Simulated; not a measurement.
Job for the program: R-CCSD(T)/aug-cc-pVDZ on C2H6 (SMILES CC).

Input:
```yaml
crystal:
  periodic: [false, false, false]
  atoms:
    - {symbol: C, position_ang: [-0.75664643, 0.26139751, 3.97729770]}
    - {symbol: C, position_ang: [0.71475931, -0.14237335, 3.95384654]}
    - {symbol: H, position_ang: [-0.91904783, 1.20309868, 3.44756739]}
    - {symbol: H, position_ang: [-1.11755793, 0.39779030, 4.99852047]}
    - {symbol: H, position_ang: [-1.38543665, -0.50029351, 3.51017230]}
    - {symbol: H, position_ang: [1.07345510, -0.27796016, 2.93214604]}
    - {symbol: H, position_ang: [0.87473963, -1.08078155, 4.48825271]}
    - {symbol: H, position_ang: [1.33988921, 0.61779187, 4.42623825]}
basis:
  gaussian:
    orbitals: aug-cc-pVDZ
magnetization: {spin_polarized: false}
correlation: {method: ccsd_t, electrons: outside_noble_gas}
scf: {lower_state_search: off}
```

It printed:

```
WARN dft: RAYON_NUM_THREADS=1 ignored (pool sized by the plan → 1); use --threads N
Functional definition: HF
these checks for a lower state are left out or cut short: stability, starts, cluster_reference, orbital_swaps, neighbouring_geometries, increment
integrals: 0.13 GiB planned
978 factors; integrals over basis functions are off by at most 7.0e-4 eV
mean field: 0.18 GiB planned
mean field evaluation 1: about -2153.7751 eV, gradient 3.0e1 eV
mean field evaluation 2: about -2153.7752 eV, gradient 3.0e1 eV
mean field evaluation 4: about -2156.1327 eV, gradient 2.3e0 eV
mean field evaluation 8: about -2156.1556 eV, gradient 1.1e-5 eV
mean field -2156.15563987 eV, -79.2372582703 hartree, gradient 8.9e-7 eV, S^2 0.000000; 0 other end points of the search recorded, 0 dependent functions left out
2 core orbitals not correlated
reference -2156.15563987 eV, -79.2372582703 hartree; 7, 7 occupied and 91, 91 virtual orbitals, 978 factors
second order -8.53038450 eV of doubles, -0.00000000 eV of singles
coupled cluster: 0.45 GiB planned
cycle   1  -9.24888610 eV  change   -7.2e-1 eV  update   5.7e-2
cycle   2  -9.50491634 eV  change   -2.6e-1 eV  update   1.7e-2
cycle   3  -9.52831234 eV  change   -2.3e-2 eV  update   4.4e-3
cycle   4  -9.52893427 eV  change   -6.2e-4 eV  update   1.2e-3
cycle   5  -9.52899291 eV  change   -5.9e-5 eV  update   3.2e-4
cycle   6  -9.52904518 eV  change   -5.2e-5 eV  update   9.4e-5
cycle   7  -9.52906607 eV  change   -2.1e-5 eV  update   2.2e-5
cycle   8  -9.52907375 eV  change   -7.7e-6 eV  update   6.1e-6
perturbative correction -0.26402761 eV, -0.0097028356 hartree
Total energy: -2165.94874122 eV, -79.5971481071 hartree
Checks for a lower state left out: stability, starts, cluster_reference, orbital_swaps, neighbouring_geometries, increment
```

The run converged.

Cost: about 2.8 core-seconds (a rough figure).
